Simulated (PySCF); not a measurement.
Gas-phase reaction: Al(OH)3 + 2 HCHO (formaldehyde) ⇌ Al(CH3)2OH + 2 O2

Computed with PySCF and rigid-rotor harmonic-oscillator thermochemistry at 1 bar. † marks an energy on the PBE0/def2-TZVP geometry and frequencies; other levels use their own. CCSD(T) freezes the core. 6-31G* has spherical d functions here. Open shells (unrestricted): O2 (multiplicity 3); the rest are closed-shell singlets. Methyl groups turn as free rotors in Al(CH3)2OH. Al(OH)3, Al(CH3)2OH: computed as isolated molecules; such fragments, hydroxides, amides, oligomers or adducts are transient or little studied in the gas. CCSD(T) isn't extrapolated to the basis-set limit. The harmonic model lacks anharmonicity and excited electronic states, which grow with temperature; levels with a mode under 35 cm⁻¹ are left out.

```json
[
 {"level": "CCSD(T)/def2-SVP†", "ΔE electronic, kJ": "768", "ΔH°(298 K), kJ": "760", "ΔS°(298 K), J/K": "14", "ΔG°(1400 K), kJ": "741"},
 {"level": "HF/6-31G*", "ΔE electronic, kJ": "672", "ΔH°(298 K), kJ": "663", "ΔS°(298 K), J/K": "14", "ΔG°(1400 K), kJ": "645"},
 {"level": "PBE/def2-SVP", "ΔE electronic, kJ": "677", "ΔH°(298 K), kJ": "671", "ΔS°(298 K), J/K": "12", "ΔG°(1400 K), kJ": "655"},
 {"level": "ωB97M-V/def2-TZVP†", "ΔE electronic, kJ": "790", "ΔH°(298 K), kJ": "783", "ΔS°(298 K), J/K": "14", "ΔG°(1400 K), kJ": "764"},
 {"level": "ωB97X-V/def2-TZVP†", "ΔE electronic, kJ": "750", "ΔH°(298 K), kJ": "743", "ΔS°(298 K), J/K": "14", "ΔG°(1400 K), kJ": "724"}
]
```
ΔH° is lowest at HF/6-31G* and highest at ωB97M-V/def2-TZVP†. No reference value is set beside these.
